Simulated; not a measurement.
Input:

Input:
```yaml
crystal:
  periodic: [false, false, false]
  atoms:
    - {symbol: C, position_ang: [-0.00233672, -0.01320033, 0.40656095]}
    - {symbol: C, position_ang: [0.00434316, -0.80707826, -0.83785496]}
    - {symbol: C, position_ang: [0.00558042, 0.70710030, -0.90415124]}
    - {symbol: C, position_ang: [-0.00965178, 0.02786477, 1.68743715]}
    - {symbol: H, position_ang: [-0.90729426, -1.32815147, -1.10616783]}
    - {symbol: H, position_ang: [0.91840434, -1.32918531, -1.09570815]}
    - {symbol: H, position_ang: [0.92166364, 1.20832260, -1.19218898]}
    - {symbol: H, position_ang: [-0.90657413, 1.20935788, -1.20266321]}
    - {symbol: H, position_ang: [-0.01381006, 0.75153746, 2.48477683]}
basis:
  gaussian:
    orbitals: cc-pVTZ
magnetization: {spin_polarized: true, initial_magnetization: 1}
correlation: {method: ccsd_t, electrons: outside_noble_gas}
```

**Question.** Predict the final energy.

**Answer.** -154.98202 Eh (CCSD(T)/cc-pVTZ). The basis has 190 functions.

It need not be the lowest isomer of its formula.

The determinant is spin-contaminated: <S^2> is 0.92 against 0.75 for a pure state.
